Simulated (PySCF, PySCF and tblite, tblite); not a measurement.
# C5H6O: conformers and averaged spectra, part 2 of 3

PySCF and tblite. Atoms count from 0. Earlier steps stand in the parts before.

## 6. Single-point energy, conformer 2: PBE0/def2-TZVP in chloroform

Job settings and geometry (Å):

```
{"job": {"xc": "PBE0", "basis": "def2-TZVP", "solvent": "chloroform", "kind": "sp"}, "charge": 0, "multiplicity": 1}
C     -1.988889     0.575958     0.095155
C     -1.397165    -0.593957    -0.100342
C      0.064337    -0.831695    -0.051320
O      0.504198    -1.920096     0.262376
C      0.945691     0.304830    -0.405964
C      2.257125     0.237709    -0.214663
H     -1.436137     1.481505     0.284046
H     -3.062351     0.669574     0.100743
H     -1.983860    -1.494093    -0.230872
H      0.479876     1.175202    -0.842499
H      2.924219     1.043330    -0.470819
H      2.694154    -0.648952     0.216474
```

Log:

```text
coarse grid: 10240 points
cycle   1  E = -268.9903646893  dE =  8.291e-01  |g| = 7.781e-01  |ddm| = 2.669e+00
cycle   2  E = -268.6638022508  dE =  3.266e-01  |g| = 1.516e+00  |ddm| = 2.951e+00
cycle   3  E = -269.1029440782  dE = -4.391e-01  |g| = 1.670e-01  |ddm| = 2.406e+00
cycle   4  E = -269.1093012391  dE = -6.357e-03  |g| = 4.968e-02  |ddm| = 1.440e-01
cycle   5  E = -269.1098515915  dE = -5.504e-04  |g| = 1.219e-02  |ddm| = 4.381e-02
cycle   6  E = -269.1098832991  dE = -3.171e-05  |g| = 4.476e-03  |ddm| = 1.152e-02
cycle   7  E = -269.1098876781  dE = -4.379e-06  |g| = 1.502e-03  |ddm| = 4.804e-03
final grid: 99480 points
cycle   8  E = -269.0988214807  dE = -4.088e-05  |g| = 1.121e-02  |ddm| = 7.692e-02
cycle   9  E = -269.0987616499  dE =  5.983e-05  |g| = 2.106e-02  |ddm| = 2.243e-02
cycle  10  E = -269.0988459021  dE = -8.425e-05  |g| = 1.999e-03  |ddm| = 1.700e-02
cycle  11  E = -269.0988466929  dE = -7.907e-07  |g| = 2.590e-04  |ddm| = 1.915e-03
cycle  12  E = -269.0988467058  dE = -1.295e-08  |g| = 1.236e-04  |ddm| = 2.693e-04
cycle  13  E = -269.0988467093  dE = -3.487e-09  |g| = 3.033e-05  |ddm| = 1.132e-04
cycle  14  E = -269.0988467095  dE = -2.078e-10  |g| = 1.002e-05  |ddm| = 2.683e-05
converged SCF energy = -269.0988467095
```

Wall time 9.9 s (1 thread of Arm Neoverse V1, shared host); peak memory 0.78 GiB.

This run: HOMO -7.54 eV, LUMO -2.12 eV; dipole 3.84 D.

## 7. Shieldings, conformer 3: PBE0/pcSseg-1 in chloroform

Job settings and geometry (Å):

```
{"job": {"xc": "PBE0", "basis": "pcSseg-1", "solvent": "chloroform", "kind": "nmr", "pop": false}, "charge": 0, "multiplicity": 1}
C      1.451845    -0.628906     0.687233
C      1.163653     0.601897     0.288471
C     -0.205332     1.160491     0.210644
O     -0.413534     2.337701     0.425265
C     -1.312913     0.241267    -0.136704
C     -1.199571    -0.796487    -0.953446
H      0.685144    -1.337044     0.955930
H      2.470744    -0.967102     0.782622
H      1.948488     1.318225     0.083743
H     -2.276943     0.538266     0.254959
H     -2.051526    -1.399559    -1.221897
H     -0.258857    -1.069434    -1.402848
```

Log:

```text
coarse grid: 10240 points
cycle   1  E = -268.8073190411  dE =  8.378e-01  |g| = 7.542e-01  |ddm| = 3.140e+00
cycle   2  E = -268.5142110864  dE =  2.931e-01  |g| = 1.447e+00  |ddm| = 1.968e+00
cycle   3  E = -268.9140162399  dE = -3.998e-01  |g| = 1.557e-01  |ddm| = 1.500e+00
cycle   4  E = -268.9197046773  dE = -5.688e-03  |g| = 4.384e-02  |ddm| = 1.608e-01
cycle   5  E = -268.9201270540  dE = -4.224e-04  |g| = 1.279e-02  |ddm| = 4.359e-02
cycle   6  E = -268.9201640938  dE = -3.704e-05  |g| = 4.678e-03  |ddm| = 1.333e-02
cycle   7  E = -268.9201690688  dE = -4.975e-06  |g| = 1.446e-03  |ddm| = 4.092e-03
final grid: 99480 points
cycle   8  E = -268.9672298126  dE = -1.854e-05  |g| = 1.245e-02  |ddm| = 2.506e-02
cycle   9  E = -268.9671525102  dE =  7.730e-05  |g| = 2.374e-02  |ddm| = 2.659e-02
cycle  10  E = -268.9672611786  dE = -1.087e-04  |g| = 1.912e-03  |ddm| = 1.868e-02
cycle  11  E = -268.9672619506  dE = -7.720e-07  |g| = 2.013e-04  |ddm| = 1.413e-03
cycle  12  E = -268.9672619590  dE = -8.385e-09  |g| = 6.984e-05  |ddm| = 2.262e-04
cycle  13  E = -268.9672619601  dE = -1.055e-09  |g| = 1.648e-05  |ddm| = 5.909e-05
cycle  14  E = -268.9672619601  dE = -5.298e-11  |g| = 7.107e-06  |ddm| = 1.743e-05
converged SCF energy = -268.9672619601

GIAO shielding tensors (ppm)
atom      isotropic    diamagn.    paramagn.     s11        s22        s33       span
  0 C       44.210     257.228    -213.018    -75.634     38.544    169.720    245.354
  1 C       42.531     258.246    -215.715    -64.784     53.841    138.537    203.321
  2 C      -17.330     248.293    -265.623    -92.370    -50.699     91.079    183.449
  3 O     -287.103     400.862    -687.966   -880.172   -339.309    358.170   1238.342
  4 C       42.524     258.248    -215.724    -64.825     53.836    138.561    203.387
  5 C       44.247     257.225    -212.978    -75.592     38.614    169.720    245.312
  6 H       25.215      32.429      -7.214     21.500     25.226     28.920      7.420
  7 H       25.028      29.054      -4.026     22.380     25.360     27.345      4.966
  8 H       25.134      30.702      -5.568     22.904     24.399     28.097      5.193
  9 H       25.133      30.699      -5.566     22.904     24.402     28.091      5.188
 10 H       25.029      29.056      -4.027     22.379     25.366     27.343      4.964
 11 H       25.220      32.429      -7.209     21.500     25.232     28.928      7.428
```

Run time: 8.8 s. Hardware: 1 thread of Arm Neoverse V1, shared host; peak memory 0.72 GiB.

In short: HOMO -7.51 eV, LUMO -1.79 eV; dipole 4.40 D.

## 8. Single-point energy, conformer 3: PBE0/def2-TZVP in chloroform

The job, as its differences from that of step 7:

```diff
@@ -1,2 +1,2 @@
-{"job": {"xc": "PBE0", "basis": "pcSseg-1", "solvent": "chloroform", "kind": "nmr", "pop": false}, "charge": 0, "multiplicity": 1}
+{"job": {"xc": "PBE0", "basis": "def2-TZVP", "solvent": "chloroform", "kind": "sp"}, "charge": 0, "multiplicity": 1}
 C      1.451845    -0.628906     0.687233
```

Log:

```text
coarse grid: 10240 points
cycle   1  E = -268.9902483533  dE =  8.306e-01  |g| = 7.738e-01  |ddm| = 2.656e+00
cycle   2  E = -268.6768786696  dE =  3.134e-01  |g| = 1.496e+00  |ddm| = 2.402e+00
cycle   3  E = -269.1005674746  dE = -4.237e-01  |g| = 1.721e-01  |ddm| = 1.919e+00
cycle   4  E = -269.1073662476  dE = -6.799e-03  |g| = 5.032e-02  |ddm| = 1.481e-01
cycle   5  E = -269.1079250311  dE = -5.588e-04  |g| = 1.380e-02  |ddm| = 4.515e-02
cycle   6  E = -269.1079677846  dE = -4.275e-05  |g| = 4.979e-03  |ddm| = 1.329e-02
cycle   7  E = -269.1079734710  dE = -5.686e-06  |g| = 1.511e-03  |ddm| = 4.601e-03
final grid: 99480 points
cycle   8  E = -269.0975261137  dE = -5.231e-05  |g| = 1.197e-02  |ddm| = 7.791e-02
cycle   9  E = -269.0974576026  dE =  6.851e-05  |g| = 2.247e-02  |ddm| = 2.208e-02
cycle  10  E = -269.0975540436  dE = -9.644e-05  |g| = 2.120e-03  |ddm| = 1.619e-02
cycle  11  E = -269.0975549121  dE = -8.685e-07  |g| = 3.177e-04  |ddm| = 1.845e-03
cycle  12  E = -269.0975549356  dE = -2.348e-08  |g| = 8.289e-05  |ddm| = 3.794e-04
cycle  13  E = -269.0975549370  dE = -1.405e-09  |g| = 2.458e-05  |ddm| = 8.599e-05
cycle  14  E = -269.0975549371  dE = -1.262e-10  |g| = 8.980e-06  |ddm| = 2.219e-05
converged SCF energy = -269.0975549371
```

Run time: 9.9 s. Hardware: 1 thread of Arm Neoverse V1, shared host; peak memory 0.79 GiB.

In short: HOMO -7.49 eV, LUMO -1.80 eV; dipole 4.46 D.

## 9. Couplings, conformer 1: B3LYP/6-31G*+pcJ-1

Job settings and geometry (Å):

```
{"job": {"xc": "B3LYP", "basis": {"default": "6-31G*", "H": "pcJ-1"}, "nuclei": ["H", "F", "P", "Si", "B"], "kind": "j"}, "charge": 0, "multiplicity": 1}
C      2.334306     0.644625    -0.279712
C      1.309049    -0.164398    -0.043552
C     -0.080093     0.348182     0.005441
O     -0.349808     1.520381    -0.167275
C     -1.116024    -0.674518     0.280677
C     -2.401397    -0.351722     0.351947
H      2.162077     1.697128    -0.440156
H      3.352833     0.297510    -0.320739
H      1.448882    -1.223425     0.121032
H     -0.778423    -1.691686     0.420636
H     -3.173535    -1.075346     0.551168
H     -2.706668     0.672585     0.207892
```

Log:

```text
coarse grid: 10240 points
cycle   1  E = -269.2173487428  dE =  8.347e-01  |g| = 8.394e-01  |ddm| = 3.268e+00
cycle   2  E = -268.6229553209  dE =  5.944e-01  |g| = 1.854e+00  |ddm| = 3.083e+00
cycle   3  E = -269.3554840867  dE = -7.325e-01  |g| = 2.216e-01  |ddm| = 2.524e+00
cycle   4  E = -269.3674975682  dE = -1.201e-02  |g| = 6.775e-02  |ddm| = 2.764e-01
cycle   5  E = -269.3685782394  dE = -1.081e-03  |g| = 1.653e-02  |ddm| = 6.663e-02
cycle   6  E = -269.3686304621  dE = -5.222e-05  |g| = 8.499e-03  |ddm| = 2.282e-02
cycle   7  E = -269.3686490035  dE = -1.854e-05  |g| = 2.371e-03  |ddm| = 8.906e-03
cycle   8  E = -269.3686502537  dE = -1.250e-06  |g| = 6.062e-04  |ddm| = 2.673e-03
final grid: 99480 points
cycle   9  E = -269.3192809321  dE = -2.637e-05  |g| = 6.001e-03  |ddm| = 2.242e-02
cycle  10  E = -269.3192698602  dE =  1.107e-05  |g| = 9.447e-03  |ddm| = 1.289e-02
cycle  11  E = -269.3192890239  dE = -1.916e-05  |g| = 2.679e-03  |ddm| = 9.852e-03
cycle  12  E = -269.3192904661  dE = -1.442e-06  |g| = 1.236e-04  |ddm| = 2.549e-03
cycle  13  E = -269.3192904650  dE =  1.054e-09  |g| = 1.386e-04  |ddm| = 2.629e-04
cycle  14  E = -269.3192904702  dE = -5.117e-09  |g| = 2.519e-05  |ddm| = 1.445e-04
cycle  15  E = -269.3192904703  dE = -1.505e-10  |g| = 7.037e-06  |ddm| = 2.519e-05
converged SCF energy = -269.3192904703

Indirect spin-spin couplings (Hz)
  i      j    bonds     total        FC       PSO       DSO        SD
  6 H    7 H    2      0.413     1.229     2.785    -3.601         -
  6 H    8 H    3     16.576    18.219     1.649    -3.292         -
  6 H    9 H    5     -0.452    -0.048     0.850    -1.254         -
  6 H   10 H    6     -0.238     0.126     0.624    -0.989         -
  7 H    8 H    3     10.990    11.522     0.258    -0.790         -
  7 H    9 H    5     -0.324    -0.082     0.560    -0.802         -
  7 H   11 H    6     -0.238     0.126     0.624    -0.989         -
  8 H    9 H    4      0.876     0.078    -1.282     2.080         -
  8 H   10 H    5     -0.324    -0.082     0.560    -0.802         -
  8 H   11 H    5     -0.452    -0.048     0.850    -1.254         -
  9 H   10 H    3     10.988    11.520     0.258    -0.790         -
  9 H   11 H    3     16.575    18.218     1.649    -3.292         -
 10 H   11 H    2      0.415     1.230     2.785    -3.601         -
```

It took 8.6 s on 1 thread of Arm Neoverse V1, shared host; peak memory 0.75 GiB.

Key values: HOMO -6.83 eV, LUMO -2.09 eV; dipole 2.43 D.

## 10. Couplings, conformer 2: B3LYP/6-31G*+pcJ-1

Job settings and geometry (Å):

```
{"job": {"xc": "B3LYP", "basis": {"default": "6-31G*", "H": "pcJ-1"}, "nuclei": ["H", "F", "P", "Si", "B"], "kind": "j"}, "charge": 0, "multiplicity": 1}
C     -1.988889     0.575958     0.095155
C     -1.397165    -0.593957    -0.100342
C      0.064337    -0.831695    -0.051320
O      0.504198    -1.920096     0.262376
C      0.945691     0.304830    -0.405964
C      2.257125     0.237709    -0.214663
H     -1.436137     1.481505     0.284046
H     -3.062351     0.669574     0.100743
H     -1.983860    -1.494093    -0.230872
H      0.479876     1.175202    -0.842499
H      2.924219     1.043330    -0.470819
H      2.694154    -0.648952     0.216474
```

Log:

```text
coarse grid: 10240 points
cycle   1  E = -269.2147682328  dE =  8.382e-01  |g| = 8.370e-01  |ddm| = 3.241e+00
cycle   2  E = -268.6129711066  dE =  6.018e-01  |g| = 1.859e+00  |ddm| = 2.852e+00
cycle   3  E = -269.3502622527  dE = -7.373e-01  |g| = 2.373e-01  |ddm| = 2.334e+00
cycle   4  E = -269.3640026586  dE = -1.374e-02  |g| = 7.872e-02  |ddm| = 2.979e-01
cycle   5  E = -269.3652689730  dE = -1.266e-03  |g| = 3.487e-02  |ddm| = 8.665e-02
cycle   6  E = -269.3655754433  dE = -3.065e-04  |g| = 8.445e-03  |ddm| = 3.534e-02
cycle   7  E = -269.3655928110  dE = -1.737e-05  |g| = 2.682e-03  |ddm| = 7.980e-03
cycle   8  E = -269.3655943644  dE = -1.553e-06  |g| = 9.000e-04  |ddm| = 2.947e-03
final grid: 99480 points
cycle   9  E = -269.3169349896  dE = -2.611e-05  |g| = 6.227e-03  |ddm| = 2.247e-02
cycle  10  E = -269.3169204783  dE =  1.451e-05  |g| = 1.023e-02  |ddm| = 1.348e-02
cycle  11  E = -269.3169438136  dE = -2.334e-05  |g| = 2.585e-03  |ddm| = 1.028e-02
cycle  12  E = -269.3169451918  dE = -1.378e-06  |g| = 2.433e-04  |ddm| = 2.396e-03
cycle  13  E = -269.3169452000  dE = -8.147e-09  |g| = 1.724e-04  |ddm| = 3.434e-04
cycle  14  E = -269.3169452076  dE = -7.616e-09  |g| = 3.208e-05  |ddm| = 1.652e-04
cycle  15  E = -269.3169452078  dE = -2.295e-10  |g| = 9.887e-06  |ddm| = 3.320e-05
converged SCF energy = -269.3169452078

Indirect spin-spin couplings (Hz)
  i      j    bonds     total        FC       PSO       DSO        SD
  6 H    7 H    2     -1.048    -0.320     2.762    -3.490         -
  6 H    8 H    3     18.208    19.811     1.677    -3.280         -
  6 H    9 H    5      0.481    -0.388    -1.696     2.565         -
  6 H   11 H    6     -0.172     0.110     0.492    -0.775         -
  7 H    8 H    3     12.959    13.451     0.201    -0.692         -
  7 H    9 H    5     -0.267     0.019     0.589    -0.875         -
  7 H   10 H    6     -0.329     0.004     0.627    -0.960         -
  7 H   11 H    6     -0.334     0.048     0.728    -1.110         -
  8 H    9 H    4     -0.533    -0.033     1.042    -1.542         -
  8 H   10 H    5      0.273     0.728     0.899    -1.355         -
  9 H   10 H    3     11.279    11.793     0.227    -0.741         -
  9 H   11 H    3     16.854    18.479     1.633    -3.258         -
 10 H   11 H    2      0.540     1.355     2.770    -3.586         -
```

Wall time 8.6 s (1 thread of Arm Neoverse V1, shared host); peak memory 0.76 GiB.

In short: HOMO -6.83 eV, LUMO -1.93 eV; dipole 2.87 D.

## 11. Couplings, conformer 3: B3LYP/6-31G*+pcJ-1

Job settings and geometry (Å):

```
{"job": {"xc": "B3LYP", "basis": {"default": "6-31G*", "H": "pcJ-1"}, "nuclei": ["H", "F", "P", "Si", "B"], "kind": "j"}, "charge": 0, "multiplicity": 1}
C      1.451845    -0.628906     0.687233
C      1.163653     0.601897     0.288471
C     -0.205332     1.160491     0.210644
O     -0.413534     2.337701     0.425265
C     -1.312913     0.241267    -0.136704
C     -1.199571    -0.796487    -0.953446
H      0.685144    -1.337044     0.955930
H      2.470744    -0.967102     0.782622
H      1.948488     1.318225     0.083743
H     -2.276943     0.538266     0.254959
H     -2.051526    -1.399559    -1.221897
H     -0.258857    -1.069434    -1.402848
```

Log:

```text
coarse grid: 10240 points
cycle   1  E = -269.2131515860  dE =  8.414e-01  |g| = 8.359e-01  |ddm| = 3.216e+00
cycle   2  E = -268.6084064777  dE =  6.047e-01  |g| = 1.860e+00  |ddm| = 2.610e+00
cycle   3  E = -269.3455238669  dE = -7.371e-01  |g| = 2.556e-01  |ddm| = 2.144e+00
cycle   4  E = -269.3613861449  dE = -1.586e-02  |g| = 8.969e-02  |ddm| = 3.264e-01
cycle   5  E = -269.3628729908  dE = -1.487e-03  |g| = 4.848e-02  |ddm| = 1.089e-01
cycle   6  E = -269.3634959679  dE = -6.230e-04  |g| = 8.667e-03  |ddm| = 4.770e-02
cycle   7  E = -269.3635145693  dE = -1.860e-05  |g| = 2.643e-03  |ddm| = 8.123e-03
cycle   8  E = -269.3635162703  dE = -1.701e-06  |g| = 4.772e-04  |ddm| = 3.331e-03
final grid: 99480 points
cycle   9  E = -269.3147754556  dE = -3.215e-05  |g| = 6.240e-03  |ddm| = 2.202e-02
cycle  10  E = -269.3147641110  dE =  1.134e-05  |g| = 9.603e-03  |ddm| = 1.288e-02
cycle  11  E = -269.3147841258  dE = -2.001e-05  |g| = 2.917e-03  |ddm| = 9.586e-03
cycle  12  E = -269.3147858477  dE = -1.722e-06  |g| = 1.785e-04  |ddm| = 2.485e-03
cycle  13  E = -269.3147858528  dE = -5.067e-09  |g| = 1.041e-04  |ddm| = 2.393e-04
cycle  14  E = -269.3147858550  dE = -2.231e-09  |g| = 4.427e-05  |ddm| = 1.098e-04
cycle  15  E = -269.3147858556  dE = -5.463e-10  |g| = 1.019e-05  |ddm| = 5.130e-05
converged SCF energy = -269.3147858556

Indirect spin-spin couplings (Hz)
  i      j    bonds     total        FC       PSO       DSO        SD
  6 H    7 H    2      0.055     0.793     2.709    -3.447         -
  6 H    8 H    3     17.815    19.403     1.654    -3.243         -
  6 H   11 H    6      0.955     0.480    -0.870     1.345         -
  7 H    8 H    3     12.639    13.125     0.198    -0.685         -
  7 H    9 H    5     -0.501     0.022     0.996    -1.519         -
  7 H   10 H    6     -0.449    -0.071     0.777    -1.155         -
  8 H   10 H    5     -0.502     0.021     0.996    -1.519         -
  9 H   10 H    3     12.634    13.121     0.199    -0.687         -
  9 H   11 H    3     17.811    19.400     1.655    -3.243         -
 10 H   11 H    2      0.065     0.804     2.709    -3.448         -
```

It took 9.1 s on 1 thread of Arm Neoverse V1, shared host; peak memory 0.76 GiB.

In short: HOMO -6.79 eV, LUMO -1.67 eV; dipole 3.26 D.

[end of part 2 of 3]
